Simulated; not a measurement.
Compare A (`COCCC#N`) with its isomer B (`CN(C)C#CO`).

Gas-phase electronic energies from the program, PBE0-D4/def2-TZVP geometries. CCSD(T)/CBS is the MP2 limit (def2-TZVPP, def2-QZVPP) plus CCSD(T) − MP2 in def2-TZVPP, frozen cores. Functionals use def2-TZVPP. B3LYP here is the variant with VWN-RPA as its local correlation; programs differ in this. Each species was taken in one conformer, which may not be the lowest.

(1) Which is lower in electronic energy at CCSD(T)/CBS, and by how much? (An estimate is asked.)

(2) Give E(B) − E(A) in kcal/mol with r2SCAN-D4, PBE0-D4, B3LYP-D4, HF/def2-TZVPP, CCSD(T)/def2-TZVPP, CCSD/def2-TZVPP, B3LYP. (Best estimate.)

Largest T1 diagnostic: 0.012.

Answers

(1) Computed: A, by 48.1 kcal/mol.

(2) Computed: r2SCAN-D4 45.1, PBE0-D4 42.7, B3LYP-D4 44.7, HF/def2-TZVPP 52.0, CCSD(T)/def2-TZVPP 50.2, CCSD/def2-TZVPP 50.5, B3LYP 44.6. None reverses the order clearly.

From PBE to PBE0 (25 % exact exchange), in def2-TZVPP and without D4, E(B) − E(A) moves by +1.2 kcal/mol. In def2-TZVPP, CCSD(T) changes the Hartree–Fock value by −1.9 kcal/mol (the triples alone add −0.3 kcal/mol) and MP2 changes it by −2.8 kcal/mol.

Wall-clock times of runs on species here (13 atoms): PBE0-D4/def2-TZVPP single point (2 runs), 1.7 to 3.4 s each; CCSD(T)/def2-TZVPP single point (2 runs), 2.4 to 3.1 min each. They ran on 4 threads of Intel Xeon 6975P-C or Intel Xeon Platinum 8488C. The hosts were shared, and the program was a development build.
